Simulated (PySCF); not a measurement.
Species: C₄H₅O (charge +1).
InChI=1S/C4H5O/c1-2-3-4-5/h2H,1,3H2/q+1

Theory: EOM-IP-CCSD/aug-cc-pVDZ in PySCF, restricted Hartree–Fock reference, frozen core, non-relativistic, gas phase, PBE0-D3(BJ)/def2-SVP geometry.

Hartree–Fock orbital energies give these Koopmans values (eV): HOMO 15.70, HOMO-1 19.25, HOMO-2 20.85.

Q: What vertical ionisation energies does EOM-IP-CCSD give?

A: 
```json
{"leading hole (HF orbital)": "HOMO", "Koopmans (eV)": "15.70", "EOM-IP-CCSD (eV)": "15.72", "change (eV)": "+0.02", "one-hole share": "0.96"}
{"leading hole (HF orbital)": "HOMO-1", "Koopmans (eV)": "19.25", "EOM-IP-CCSD (eV)": "18.20", "change (eV)": "-1.05", "one-hole share": "0.96"}
{"leading hole (HF orbital)": "HOMO-2", "Koopmans (eV)": "20.85", "EOM-IP-CCSD (eV)": "19.59", "change (eV)": "-1.26", "one-hole share": "0.95"}
```

Q: Does the order of the lines follow the orbital energies?

A: Yes, no two lines change places. The corrections run from -1.26 to +0.02 eV, with a mean of -0.76 eV over the 3 lines; EOM-IP-CCSD lies above the Koopmans value for HOMO. Koopmans values leave out both the relaxation of the orbitals and the change in correlation energy.

Q: At what kinetic energies would He II light (40.81 eV) eject these electrons?

A: 25.09 eV (HOMO), 22.61 eV (HOMO-1), 21.22 eV (HOMO-2).

One root was sought for each valence orbital with −ε under 21 eV, eight at most, so deeper holes and satellites are missing; no vibrational structure.

On Arm Neoverse V1, one thread, on a shared host, this took 6.2 min of wall time.

Conformer computed: `[CH2:1]=[CH:2][CH2:3][C:4]#[O+:5]`: C1–C2–C3–C4 -103°.

One conformer stands for the species.
